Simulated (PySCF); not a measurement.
# CH4Si (SMILES [CH][SiH3]): UCCSDT/STO-6G

Aim: the vertical ionisation energy of CH4Si at UCCSDT/STO-6G, from 2 runs. The job is set up through a Python script.

Program for the calculation: PySCF 2.14.0.

7 further runs of the same task are left out: 7 set aside as unsound or not needed.

**1. Starting point**

CH4Si: 6 atoms, total charge 0, spin state triplet. SMILES: `[CH][SiH3]`. Geometry: relaxed at GFN2-xTB.

Bond lengths: C1–Si2 1.808 Å, C1–H3 1.070 Å, Si2–H4 1.473 Å, Si2–H5 1.473 Å, Si2–H6 1.464 Å. Angles: C1–Si2–H4 110.4°, C1–Si2–H5 110.4°, C1–Si2–H6 109.0°, Si2–C1–H3 147.9°, H4–Si2–H5 108.7°, H4–Si2–H6 109.2°, H5–Si2–H6 109.2°.

**2. A single-point energy at UCCSDT/STO-6G**

Contents of calc.py:

```python
from pyscf import gto, scf, cc

mol = gto.M(
    atom='''
C    0.667310  -0.852170   0.734600
Si  -0.258900   0.404300  -0.178590
H    1.137890  -1.813490   0.730980
H   -1.544120  -0.143200  -0.644620
H    0.511450   0.860970  -1.347520
H   -0.513620   1.543590   0.705170
''',
    basis='sto-6g',
    verbose=3,
    max_memory=1860,
    spin=2,
)

mf = scf.UHF(mol)
mf.conv_tol = 1e-10
mf.kernel()
if not mf.converged:
    mf = mf.newton().run(mf.mo_coeff, mf.mo_occ)

mycc = cc.CCSDT(mf, frozen=6)
mycc.kernel()
etot = mycc.e_tot
print('Final energy', etot)
```

The run is started by

```
$ OMP_NUM_THREADS=1 python calc.py
```

Standard output:

```text
WARN: HOMO -0.0309099591621316 >= LUMO -0.0587408919412213

converged SCF energy = -327.901593434952  <S^2> = 2.0317903  2S+1 = 3.0211192
_make_eris_incore_UCCSDT

WARN: A large `blksize_v_aaa` is being used, which may cause large memory consumption
      for storing contraction intermediates. If memory is sufficient, consider using
      `pyscf.cc.uccsdt_highm.UCCSDT` instead.

WARN: A large `blksize_v_aab` is being used, which may cause large memory consumption
      for storing contraction intermediates. If memory is sufficient, consider using
      `pyscf.cc.uccsdt_highm.UCCSDT` instead.

UCCSDT converged
E(UCCSDT) = -327.9929312811655   E_corr = -0.09133784621307448
E_corr(same-spin) = -0.00352926914734907
E_corr(oppo-spin) = -0.0878085770657254
Final energy -327.99293128116545
```

Run time: 1.8 s. Hardware: 1 thread of Arm Neoverse V1, shared host; peak memory 0.11 GiB.

**3. The doublet cation**

Contents of input.py:

```python
from pyscf import gto, cc

mol = gto.Mole()
mol.atom = '''
C      1.261033    -1.610368     1.388193
Si    -0.489250     0.764016    -0.337486
H      2.150300    -3.426999     1.381352
H     -2.917964    -0.270609    -1.218155
H      0.966500     1.626998    -2.546444
H     -0.970601     2.916962     1.332578
'''
mol.verbose = 4
mol.spin = 1
mol.basis = 'sto-6g'
mol.charge = 1
mol.max_memory = 1860
mol.unit = 'bohr'
mol.build()

myscf = mol.UHF()
myscf.conv_tol = 1e-10
myscf.kernel()
if not myscf.converged:
    myscf = myscf.newton().run(myscf.mo_coeff, myscf.mo_occ)

mycc = cc.CCSDT(myscf, frozen=6)
mycc.kernel()
e_tot = mycc.e_tot
print(f'total energy: {e_tot:.8f} hartree')
```

The run is started by

```
$ OMP_NUM_THREADS=1 python input.py
```

Standard output:

```text
PySCF version 2.14.0

[INPUT] num. atoms = 6
[INPUT] num. electrons = 23
[INPUT] charge = 1
[INPUT] spin (= nelec alpha-beta = 2S) = 1
[INPUT] symmetry False subgroup None
[INPUT] Mole.unit = bohr
[INPUT] Symbol           X                Y                Z      unit          X                Y                Z       unit  Magmom
[INPUT]  1 C      0.667309925818  -0.852170046795   0.734600099959 AA    1.261033000000  -1.610368000000   1.388193000000 Bohr   0.0
[INPUT]  2 Si    -0.258899950443   0.404299855978  -0.178589900205 AA   -0.489250000000   0.764016000000  -0.337486000000 Bohr   0.0
[INPUT]  3 H      1.137889756641  -1.813489772646   0.730979998659 AA    2.150300000000  -3.426999000000   1.381352000000 Bohr   0.0
[INPUT]  4 H     -1.544120051085  -0.143200115870  -0.644619865368 AA   -2.917964000000  -0.270609000000  -1.218155000000 Bohr   0.0
[INPUT]  5 H      0.511449774354   0.860970263812  -1.347520133684 AA    0.966500000000   1.626998000000  -2.546444000000 Bohr   0.0
[INPUT]  6 H     -0.513619930096   1.543589815520   0.705169909373 AA   -0.970601000000   2.916962000000   1.332578000000 Bohr   0.0

nuclear repulsion = 49.9894644294834
number of shells = 12
number of NR pGTOs = 108
number of NR cGTOs = 18
basis = sto-6g
ecp = {}

[... 69 lines left out ...]
converged SCF energy = -327.626830858427  <S^2> = 0.75614839  2S+1 = 2.006139
[... 17 lines left out ...]
WARN: A large `blksize_v_aaa` is being used, which may cause large memory consumption
[... 3 lines left out ...]
WARN: A large `blksize_v_aab` is being used, which may cause large memory consumption
[... 10 lines left out ...]
Init t2, MP2 energy = -0.0676188810654069
[... 30 lines left out ...]
UCCSDT converged
[... 3 lines left out ...]
total energy: -327.73158433 hartree
```

Wall time 2.8 s (1 thread of Arm Neoverse V1, shared host); peak memory 0.12 GiB.

**4. Summary of results**

At UCCSDT/STO-6G, 6 core orbitals frozen:

| quantity | value |
| --- | --- |
| triplet CH4Si: total energy | -327.99293 Eh |
| triplet CH4Si: dipole moment (Hartree–Fock density) | 0.19 D |
| triplet CH4Si: HOMO energy (Hartree–Fock orbitals) (highest over α and β) | -8.98 eV |
| triplet CH4Si: LUMO energy (Hartree–Fock orbitals) (lowest over α and β) | 9.13 eV |
| triplet CH4Si: correlation energy (6 core orbitals frozen) | -91.3 mEh |
| triplet CH4Si: ⟨S²⟩ of the reference determinant | 2.032 |
| triplet CH4Si: T1 diagnostic | 0.007 |
| doublet cation: total energy | -327.73158 Eh |
| doublet cation: HOMO energy (Hartree–Fock orbitals) (highest over α and β) | -17.70 eV |
| doublet cation: LUMO energy (Hartree–Fock orbitals) (lowest over α and β) | -5.79 eV |
| doublet cation: correlation energy (6 core orbitals frozen) | -104.8 mEh |
| doublet cation: ⟨S²⟩ of the reference determinant | 0.756 |
| doublet cation: T1 diagnostic | 0.024 |
| vertical ionisation energy (to the doublet cation) | 7.112 eV |

What this shows: The vertical ionisation energy comes to 7.11 eV (164 kcal/mol). In a minimal basis such a difference can be off by several eV, whatever the method. Mulliken charges (doublet cation) of the mean-field density run from -0.07 on H6 to +0.76 on Si2.
